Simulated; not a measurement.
**C6H10 (SMILES C#CC(C)(C)C): levels of theory compared**

We compute a comparison of 6 runs (B2PLYP/6-31G*, BHLYP/6-31G*, PBE0/6-31G*, wB97X/6-31G*, B3LYP/6-31G*, RPA@PBE0/6-31G*) of C6H10. 

Program for the calculation: unnamed code.

25 further runs of the same task are left out: 2 that didn't finish, 23 set aside as unsound or not needed. Runs told in other sessions of the task aren't counted.

## 1. The molecule

C6H10: 16 atoms, total charge 0, spin state singlet. As SMILES, `C#CC(C)(C)C`. The C2–C3 distance was set to 2.634 Å, away from the relaxed value. At this shape a bond of the SMILES string is far longer than usual.

Bond lengths: C1–C2 1.201 Å, C3–C4 1.532 Å, C3–C5 1.532 Å, C3–C6 1.532 Å, C1–H7 1.064 Å, C4–H8 1.093 Å, C4–H9 1.092 Å, C4–H10 1.092 Å, C5–H11 1.092 Å, C5–H12 1.093 Å, C5–H13 1.092 Å, C6–H14 1.092 Å, C6–H15 1.093 Å, C6–H16 1.092 Å. Some angles: C4–C3–C5 109.8°, C4–C3–C6 109.8°, C5–C3–C6 109.8°, C2–C1–H7 180.0°, C3–C4–H8 109.8°, C3–C4–H9 110.9°, C3–C4–H10 110.9°, C3–C5–H11 110.9°, C3–C5–H12 109.8°, C3–C5–H13 110.9°. A long bond or contact: C2–C3 2.634 Å.

## 2. The energy at B2PLYP/6-31G(d) (spherical functions) (run 1)

molecule.yaml

```yaml
crystal:
  periodic: [false, false, false]
  atoms:
    - {symbol: C, position_ang: [0.572892, 2.320247, -2.946570]}
    - {symbol: C, position_ang: [0.391162, 1.585207, -2.014200]}
    - {symbol: C, position_ang: [-0.006300, -0.025180, 0.031540]}
    - {symbol: C, position_ang: [0.665170, 0.566760, 1.274710]}
    - {symbol: C, position_ang: [0.600540, -1.396310, -0.282170]}
    - {symbol: C, position_ang: [-1.512090, -0.168100, 0.274130]}
    - {symbol: H, position_ang: [0.733912, 2.971457, -3.772500]}
    - {symbol: H, position_ang: [0.506810, -0.093780, 2.131360]}
    - {symbol: H, position_ang: [0.248720, 1.547370, 1.512350]}
    - {symbol: H, position_ang: [1.739640, 0.680710, 1.119720]}
    - {symbol: H, position_ang: [0.137440, -1.833360, -1.168750]}
    - {symbol: H, position_ang: [0.441530, -2.073540, 0.561230]}
    - {symbol: H, position_ang: [1.673960, -1.314840, -0.462780]}
    - {symbol: H, position_ang: [-2.009940, -0.584870, -0.603340]}
    - {symbol: H, position_ang: [-1.689060, -0.834960, 1.122200]}
    - {symbol: H, position_ang: [-1.964410, 0.800390, 0.495360]}
basis:
  gaussian: {orbitals: 6-31G_st_-spherical.json}
hamiltonian: {xc: {name: B2PLYP}}
correlation: {frozen_orbitals: {C: 1, H: 0}}
accuracy: high
output: {orbitals: {seedname: orbitals}}
```

The basis set 6-31G* is read from a file made from the Basis Set Exchange's data (not shown).

Command:

```bash
dft run molecule.yaml --threads 1 --pin off --max-ram 3480MiB --events-out events.jsonl --progress --plain --runs-dir runs
```

The program printed:

```text
Warning: RAYON_NUM_THREADS=1 ignored (pool sized by the plan → 1); use --threads N
Functional definition: B2PLYP
  name "B2PLYP"
  parameter a = 0.53
  parameter c = 0.27
  exchange = (1 - a)*b88_x + a*exact_x
  correlation = (1 - c)*lyp_c + c*(mp2_os + mp2_ss)
2600 factors; integrals over basis functions are off by at most 1.9e-8 eV
mean field evaluation 1: about -6357.3126 eV, gradient 4.8e1 eV
mean field evaluation 2: about -6357.3101 eV, gradient 4.8e1 eV
mean field evaluation 4: about -6363.0920 eV, gradient 1.7e1 eV
mean field evaluation 8: about -6363.9035 eV, gradient 1.9e-1 eV
mean field evaluation 16: about -6363.9034 eV, gradient 2.4e-5 eV
mean field -6363.90337328 eV, -233.8691353593 hartree, gradient 6.2e-8 eV, S^2 0.000000; 0 other end points of the search recorded, 0 dependent functions left out; unrestricted orbitals would lower it
6 core orbitals not correlated: weight in the atoms' cores, before any rotation towards them, 1.000 or more for the frozen orbitals, at most 0.000 for the correlated occupied ones
reference -6363.90340046 eV, -233.8691363583 hartree; 17, 17 occupied and 81, 81 virtual orbitals, 2600 factors
second order -26.58167008 eV of doubles, -0.00000000 eV of singles
Total energy: -6371.08045138 eV, -234.1328881149 hartree
```

Run time: 8.7 s. Hardware: 1 thread of Intel Xeon 6975P-C (Granite Rapids), shared host; peak memory 0.46 GiB.

## 3. The energy at BHLYP/6-31G(d) (spherical functions) (run 2)

in.yaml

```yaml
crystal:
  periodic: [false, false, false]
  atoms:
    - {symbol: C, position_ang: [0.572892, 2.320247, -2.946570]}
    - {symbol: C, position_ang: [0.391162, 1.585207, -2.014200]}
    - {symbol: C, position_ang: [-0.006300, -0.025180, 0.031540]}
    - {symbol: C, position_ang: [0.665170, 0.566760, 1.274710]}
    - {symbol: C, position_ang: [0.600540, -1.396310, -0.282170]}
    - {symbol: C, position_ang: [-1.512090, -0.168100, 0.274130]}
    - {symbol: H, position_ang: [0.733912, 2.971457, -3.772500]}
    - {symbol: H, position_ang: [0.506810, -0.093780, 2.131360]}
    - {symbol: H, position_ang: [0.248720, 1.547370, 1.512350]}
    - {symbol: H, position_ang: [1.739640, 0.680710, 1.119720]}
    - {symbol: H, position_ang: [0.137440, -1.833360, -1.168750]}
    - {symbol: H, position_ang: [0.441530, -2.073540, 0.561230]}
    - {symbol: H, position_ang: [1.673960, -1.314840, -0.462780]}
    - {symbol: H, position_ang: [-2.009940, -0.584870, -0.603340]}
    - {symbol: H, position_ang: [-1.689060, -0.834960, 1.122200]}
    - {symbol: H, position_ang: [-1.964410, 0.800390, 0.495360]}
basis:
  gaussian:
    orbitals: 6-31G_st_-spherical.json
magnetization:
  spin_polarized: false
  initial_magnetization: 0
hamiltonian:
  xc: {name: BHLYP}
accuracy: high
output:
  orbitals: {seedname: orbitals}
```

The basis set 6-31G* is read from a file made from the Basis Set Exchange's data (not shown).

Command:

```bash
dft run in.yaml --threads 1 --pin off --max-ram 3480MiB --events-out events.jsonl --progress --plain --runs-dir runs
```

The program printed:

```text
Warning: RAYON_NUM_THREADS=1 ignored (pool sized by the plan → 1); use --threads N
Functional definition: BHLYP
  name "BHLYP"
  parameter a = 0.5
[... 1 set-up line as earlier in the session ...]
  correlation = lyp_c
2600 factors; integrals over basis functions are off by at most 1.9e-8 eV
mean field evaluation 1: about -6366.8243 eV, gradient 5.0e1 eV
mean field evaluation 2: about -6365.9507 eV, gradient 5.3e1 eV
mean field evaluation 4: about -6373.7794 eV, gradient 3.9e0 eV
mean field evaluation 8: about -6374.6473 eV, gradient 2.4e0 eV
mean field evaluation 16: about -6374.6660 eV, gradient 3.8e-4 eV
mean field -6374.66604950 eV, -234.2646564151 hartree, gradient 2.8e-8 eV, S^2 0.000000; 0 other end points of the search recorded, 0 dependent functions left out
reference -6374.66607846 eV, -234.2646574795 hartree; 23, 23 occupied and 81, 81 virtual orbitals, 2600 factors
Total energy: -6374.66607846 eV, -234.2646574795 hartree
```

Run time: 8.1 s. Hardware: 1 thread of Intel Xeon 6975P-C (Granite Rapids), shared host; peak memory 0.43 GiB.

## 4. A single-point energy at PBE0/6-31G(d) (spherical functions) (run 3)

in.yaml

```yaml
crystal:
  periodic: [false, false, false]
  atoms:
    - symbol: C
      position_ang: [0.572892, 2.320247, -2.946570]
    - symbol: C
      position_ang: [0.391162, 1.585207, -2.014200]
    - symbol: C
      position_ang: [-0.006300, -0.025180, 0.031540]
    - symbol: C
      position_ang: [0.665170, 0.566760, 1.274710]
    - symbol: C
      position_ang: [0.600540, -1.396310, -0.282170]
    - symbol: C
      position_ang: [-1.512090, -0.168100, 0.274130]
    - symbol: H
      position_ang: [0.733912, 2.971457, -3.772500]
    - symbol: H
      position_ang: [0.506810, -0.093780, 2.131360]
    - symbol: H
      position_ang: [0.248720, 1.547370, 1.512350]
    - symbol: H
      position_ang: [1.739640, 0.680710, 1.119720]
    - symbol: H
      position_ang: [0.137440, -1.833360, -1.168750]
    - symbol: H
      position_ang: [0.441530, -2.073540, 0.561230]
    - symbol: H
      position_ang: [1.673960, -1.314840, -0.462780]
    - symbol: H
      position_ang: [-2.009940, -0.584870, -0.603340]
    - symbol: H
      position_ang: [-1.689060, -0.834960, 1.122200]
    - symbol: H
      position_ang: [-1.964410, 0.800390, 0.495360]
basis:
  gaussian:
    orbitals: 6-31G_st_-spherical.json
hamiltonian:
  xc: pbe0
accuracy: high
output: {orbitals: {seedname: orbitals}}
```

The basis set 6-31G* is read from a file made from the Basis Set Exchange's data (not shown).

Command:

```bash
dft run in.yaml --threads 1 --pin off --max-ram 3480MiB --events-out events.jsonl --progress --plain --runs-dir runs
```

The program printed:

```text
Warning: RAYON_NUM_THREADS=1 ignored (pool sized by the plan → 1); use --threads N
Functional definition: PBE0
  name "PBE0"
  parameter a = 0.25
  parameter kappa = 0.804
  parameter beta = 0.06672455060314922
  exchange = (1 - a)*pbe_x(kappa = kappa, mu = beta*pi^2/3) + a*exact_x
  correlation = pbe_c(beta = beta)
2600 factors; integrals over basis functions are off by at most 1.9e-8 eV
mean field evaluation 1: about -6361.0045 eV, gradient 6.0e1 eV
mean field evaluation 2: about -6350.9016 eV, gradient 8.0e1 eV
mean field evaluation 4: about -6370.4397 eV, gradient 7.3e0 eV
mean field evaluation 8: about -6370.9718 eV, gradient 1.3e0 eV
mean field evaluation 16: about -6370.9767 eV, gradient 3.7e-4 eV
mean field -6370.97673834 eV, -234.1290767310 hartree, gradient 8.1e-8 eV, S^2 0.000000; 0 other end points of the search recorded, 0 dependent functions left out
reference -6370.97674053 eV, -234.1290768112 hartree; 23, 23 occupied and 81, 81 virtual orbitals, 2600 factors
Total energy: -6370.97674053 eV, -234.1290768112 hartree
```

Wall time 6.9 s (1 thread of Intel Xeon 6975P-C (Granite Rapids), shared host); peak memory 0.43 GiB.

Runs 4 to 5 aren't shown in full; the table further down has their settings and results.

## 5. The energy at RPA@PBE0/6-31G(d) (spherical functions) (run 6)

Changes to molecule.yaml since step 2:

```diff
@@ -20,6 +20,9 @@
 basis:
-  gaussian: {orbitals: 6-31G_st_-spherical.json}
-hamiltonian: {xc: {name: B2PLYP}}
-correlation: {frozen_orbitals: {C: 1, H: 0}}
+  gaussian:
+    orbitals: 6-31G_st_-spherical.json
+hamiltonian:
+  xc: pbe0
+correlation:
+  method: rpa
+  frozen_orbitals: {C: 1, H: 0}
 accuracy: high
-output: {orbitals: {seedname: orbitals}}
```

The basis set 6-31G* is read from a file made from the Basis Set Exchange's data (not shown).

Command:

```bash
dft run molecule.yaml --threads 1 --pin off --max-ram 3480MiB --events-out events.jsonl --progress --plain --runs-dir runs
```

The program printed:

```text
Warning: RAYON_NUM_THREADS=1 ignored (pool sized by the plan → 1); use --threads N
[... 7 set-up lines as earlier in the session ...]
2600 factors; integrals over basis functions are off by at most 1.9e-8 eV
mean field evaluation 1: about -6361.0045 eV, gradient 6.0e1 eV
mean field evaluation 2: about -6361.5142 eV, gradient 5.9e1 eV
mean field evaluation 4: about -6367.4978 eV, gradient 3.4e1 eV
mean field evaluation 8: about -6370.9588 eV, gradient 5.2e-1 eV
mean field evaluation 16: about -6370.9767 eV, gradient 4.4e-5 eV
mean field evaluation 32: about -6303.9766 eV, gradient 6.2e1 eV
mean field -6370.97673834 eV, -234.1290767310 hartree, gradient 5.8e-8 eV, S^2 0.000000; 0 other end points of the search recorded, 0 dependent functions left out; unrestricted orbitals would lower it
unrestricted determinant -6335.47251780 eV, -232.8243206917 hartree, S^2 1.1248
6 core orbitals not correlated: weight in the atoms' cores, before any rotation towards them, 1.000 or more for the frozen orbitals, at most 0.000 for the correlated occupied ones
reference -6333.83006687 eV, -232.7639617331 hartree; 17, 17 occupied and 81, 81 virtual orbitals, 2600 factors
Total energy: -6365.15364021 eV, -233.9150818218 hartree
```

Run time: 16 s. Hardware: 1 thread of Intel Xeon 6975P-C (Granite Rapids), shared host; peak memory 0.52 GiB.

## 6. Overview of the runs

| run | level | frozen core orbitals | Cartesian functions | energy (Eh) | HOMO energy (eV) | LUMO energy (eV) | HOMO–LUMO gap (eV) | wall time |
| --- | --- | --- | --- | --- | --- | --- | --- | --- |
| 1 | B2PLYP/6-31G* (spherical functions) | 6 | no | -234.132888 | -7.36 | -1.31 | 6.05 | 8.7 s |
| 2 | BHLYP/6-31G* (spherical functions) | – | no | -234.264657 | -7.45 | -1.65 | 5.80 | 8.1 s |
| 3 | PBE0/6-31G* (spherical functions) | – | no | -234.129077 | -6.56 | -2.72 | 3.85 | 6.9 s |
| 4 | wB97X/6-31G* (spherical functions) | – | no | -234.356181 | -8.94 | -0.57 | 8.38 | 23 s |
| 5 | B3LYP/6-31G* (Cartesian functions) | – | yes | -234.442587 | -6.23 | -2.90 | 3.33 | 6.9 s |
| 6 | RPA@PBE0/6-31G* (spherical functions) | 6 | no | -233.915082 | – | – | – | 16 s |

## 7. What came out

| quantity | value |
| --- | --- |
| run 6: total energy | -233.91508 Eh |
| run 6: RPA correlation energy (valence) | -1151.1 mEh |

In words: Over runs 1, 2, 3, 4, 5 the HOMO–LUMO gap runs from 3.33 eV (B3LYP/6-31G*) to 8.38 eV (wB97X/6-31G*). Totals of different functionals can't be ranked against each other. In runs 1, 6 the log says that unrestricted orbitals would lower the reference, so the values rest on an unstable closed-shell determinant (other closed-shell runs at this shape may share the fault). All runs together took 69 s, the longest 23 s.
